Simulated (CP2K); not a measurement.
**C2H3Cl2 (SMILES Cl[CH]CCl): PM6**

Aim: the energy change on altering one bond length of C2H3Cl2 at PM6, from 2 runs. 

Program for the calculation: CP2K 2026.2.

**1. The molecule**

C2H3Cl2 has 7 atoms, charge 0, and is taken as a doublet. As SMILES, `Cl[CH]CCl`. The coordinates come from a GFN2-xTB relaxation. This is one conformer, not always the lowest.

Bond lengths: Cl1–C2 1.688 Å, C2–C3 1.436 Å, C3–Cl4 1.889 Å, C2–H5 1.077 Å, C3–H6 1.086 Å, C3–H7 1.086 Å. Angles: Cl1–C2–C3 120.4°, C2–C3–Cl4 110.5°, Cl1–C2–H5 115.7°, C3–C2–H5 121.9°, C2–C3–H6 112.9°, C2–C3–H7 114.0°, Cl4–C3–H6 102.8°, Cl4–C3–H7 103.1°, H6–C3–H7 112.4°.

**2. The energy at PM6**

The input, gas.inp:

```
&GLOBAL
   PROJECT_NAME gas
   RUN_TYPE ENERGY
   PRINT_LEVEL MEDIUM
&END
&FORCE_EVAL
   METHOD QS
   &DFT
      MULTIPLICITY 2
      UKS T
      &QS
         METHOD PM6
         EPS_DEFAULT 1.0E-10
         &SE
            &COULOMB
               CUTOFF [angstrom] 50
               RC_RANGE [angstrom] 0
            &END
            &EXCHANGE
               CUTOFF [angstrom] 50
               RC_RANGE [angstrom] 0
            &END
         &END
      &END
      &POISSON
         PERIODIC NONE
         POISSON_SOLVER ANALYTIC
      &END
      &SCF
         SCF_GUESS ATOMIC
         EPS_SCF 1.0E-07
         MAX_SCF 30
         &OT
            MINIMIZER DIIS
            PRECONDITIONER FULL_ALL
         &END
         &OUTER_SCF
            EPS_SCF 1.0E-07
            MAX_SCF 8
         &END
      &END
      &PRINT
         &MOMENTS
            PERIODIC F
            REFERENCE COM
            MAX_MOMENT 1
         &END
         &MO_CUBES
            NLUMO 5
            NHOMO -1
            WRITE_CUBE F
         &END
         &HIRSHFELD OFF
         &END
      &END
   &END
   &SUBSYS
      &CELL
         ABC 19.6 18.9 18.5
         PERIODIC NONE
      &END
      &COORD
         UNIT bohr
         Cl    -3.9621888     0.6463997     0.9208824
         C     -1.1181132     1.0799785    -0.4584287
         C      1.0706054    -0.2303387     0.4696536
         Cl     1.3274759    -3.4587090    -1.0312613
         H     -1.1525062     1.9488746    -2.2984550
         H      2.8328695     0.6673001    -0.0795386
         H      1.0018383    -0.6534862     2.4771475
      &END
      &TOPOLOGY
         &CENTER_COORDINATES
         &END
      &END
   &END
&END
```

On the command line:

```sh
$ OMP_NUM_THREADS=1 cp2k.psmp gas.inp > gas.out
```

The log of the run:

```text
CP2K| version string:                                       CP2K version 2026.2
[...]
 GLOBAL| Method name                                                        CP2K
[...]
 GLOBAL| Run type                                                         ENERGY
[...]
                             - Atoms:                                          7
[...]
                             - Spherical basis functions:                     29
[...]
 Number of electrons:                                                         13
[...]
     1 OT DIIS     0.15E+00    0.0     0.14057871       -25.8296506007 -2.58E+01
[...]
    11 OT DIIS     0.15E+00    0.0     0.00000009       -29.1783908214 -2.91E-11
  *** SCF run converged in    11 steps ***
  Core-core repulsion energy [eV]:                           1395.82597679194578
  Core Hamiltonian energy [eV]:                             -1256.41917828900000
  Two-electron integral energy [eV]:                        -1866.78238292288461
  Electronic energy [eV]:                                   -2189.81036975044208
  Total energy [eV]:                                         -793.98439295849653
  Atomic reference energy [eV]:                               794.07608807749034
  Heat of formation [kcal/mol]:                                 2.11453984504229
[...]
 SE_DIPOLE| Moment [Debye]         -0.48364007      -1.87148357      -0.47193363
 SE_DIPOLE| Derivative [a.u.]       0.00000000       0.00000000       0.00000000
 *** WARNING in qs_scf_post_se.F:140 :: Printing of MO cube files not ***
 *** implemented for Semi-Empirical method.                           ***
 ENERGY| Total FORCE_EVAL ( QS ) energy [hartree]            -29.178390821428010
[...]
```

It took 0.88 s on 1 thread of Arm Neoverse V1, shared host.

**3. The distorted shape, same level**

The input, run.inp:

```
&GLOBAL
  PROJECT_NAME run
  RUN_TYPE ENERGY
  PRINT_LEVEL MEDIUM
&END

&FORCE_EVAL
  METHOD QS
  &DFT
    MULTIPLICITY 2
    LSD T
    # Quickstep
    &QS
      METHOD PM6
      EPS_DEFAULT 1.0E-10
      &SE
        &COULOMB
          CUTOFF [angstrom] 50
          RC_RANGE [angstrom] 0
        &END
        &EXCHANGE
          CUTOFF [angstrom] 50
          RC_RANGE [angstrom] 0
        &END
      &END
    &END
    # cluster boundary conditions
    &POISSON
      PERIODIC NONE
      POISSON_SOLVER ANALYTIC
    &END
    &SCF
      SCF_GUESS ATOMIC
      EPS_SCF 1.0E-07
      MAX_SCF 30
      &OT
        MINIMIZER DIIS
        PRECONDITIONER FULL_ALL
      &END
      &OUTER_SCF
        EPS_SCF 1.0E-07
        MAX_SCF 8
      &END
    &END
    # extra output
    &PRINT
      &MOMENTS
        PERIODIC F
        REFERENCE COM
        MAX_MOMENT 1
      &END
      &MO_CUBES
        NLUMO 5
        NHOMO -1
        WRITE_CUBE F
      &END
      &HIRSHFELD OFF
      &END
    &END
  &END
  &SUBSYS
    # vacuum box
    &CELL
      ABC 20.2 18.9 18.5
      PERIODIC NONE
    &END
    &COORD
      UNIT bohr
      Cl    -5.0196171     0.1077805     1.2504204
      C     -2.1755415     0.5413593    -0.1288907
      C      0.0131771    -0.7689579     0.7991916
      Cl     0.2700475    -3.9973282    -0.7017233
      H     -2.2099345     1.4102554    -1.9689170
      H      2.8328695     0.6673001    -0.0795386
      H     -0.0555901    -1.1921054     2.8066855
    &END
    &TOPOLOGY
      &CENTER_COORDINATES
      &END
    &END
  &END
&END
```

On the command line:

```sh
$ OMP_NUM_THREADS=1 cp2k.psmp run.inp > run.out
```

The log of the run:

```text
CP2K| version string:                                       CP2K version 2026.2
[...]
 GLOBAL| Method name                                                        CP2K
[...]
 GLOBAL| Run type                                                         ENERGY
[...]
                             - Atoms:                                          7
[...]
                             - Spherical basis functions:                     29
[...]
 Number of electrons:                                                         13
[...]
     1 OT DIIS     0.15E+00    0.0     0.13591662       -25.9138901599 -2.59E+01
[...]
    28 OT DIIS     0.15E+00    0.0     0.00000009       -29.0786257439 -2.12E-12
  *** SCF run converged in    28 steps ***
  Core-core repulsion energy [eV]:                           1366.25084012739239
  Core Hamiltonian energy [eV]:                             -1251.91321233082090
  Two-electron integral energy [eV]:                        -1811.21454986883418
  Electronic energy [eV]:                                   -2157.52048726523799
  Total energy [eV]:                                         -791.26964713784548
  Atomic reference energy [eV]:                               794.07608807749034
  Heat of formation [kcal/mol]:                                64.71807065368020
[...]
 SE_DIPOLE| Moment [Debye]         -1.26082558      -2.31882806      -0.28985528
 SE_DIPOLE| Derivative [a.u.]       0.00000000       0.00000000       0.00000000
 *** WARNING in qs_scf_post_se.F:140 :: Printing of MO cube files not ***
 *** implemented for Semi-Empirical method.                           ***
 ENERGY| Total FORCE_EVAL ( QS ) energy [hartree]            -29.078625743879520
[...]
```

Wall time 1.1 s (1 thread of Arm Neoverse V1, shared host).

**4. Results**

At PM6:

```
                                                         quantity          value
                                        first shape: total energy   -29.17839 Eh
                                       first shape: dipole moment         1.99 D
                                   first shape: heat of formation   2.1 kcal/mol
                                    distorted shape: total energy   -29.07863 Eh
                                   distorted shape: dipole moment         2.66 D
                               distorted shape: heat of formation  64.7 kcal/mol
energy change with the C3–H6 bond stretched from 1.086 to 1.738 Å       2.715 eV
```

In words: With the C3–H6 bond stretched from 1.086 to 1.738 Å the energy rises by 2.71 eV (63 kcal/mol). The first shape isn't relaxed at this level, so the change isn't measured from a minimum. Mulliken charges (distorted shape) run from -0.22 on Cl4 to +0.23 on H6.
